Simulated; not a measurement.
System: GaS (P6₃/mmc, No. 194). Method: G0W0@PBEsol (plane waves, hard PAW, contour deformation).

The same calculation (at the measured cell, 21.565 Å³/atom) with different numerical settings; throughout: k mesh 3×3×1:

```tsv
run	response cutoff (eV)	empty bands	quasiparticle gap on the mesh (eV)	quasiparticle gap at Γ (eV)	rough time
1	70	421	2.234	2.568	2 core-min
2	105	774	2.350	2.566	8 core-min
3	140	1192	2.419	2.564	10 core-min
4	175	1666	2.456	2.563	20 core-min
```

In the column quasiparticle gap on the mesh (eV) the first row differs from the last by -0.222 and the next to last by -0.037.

The last row is no converged limit: other settings stay fixed.

Spin–orbit coupling is not included.

The gap on the mesh runs from Γ to K. The 3×3×1 mesh misses M, where GaS has its conduction-band minimum, so this isn't the crystal's fundamental gap.

The program is an electronic-structure code.
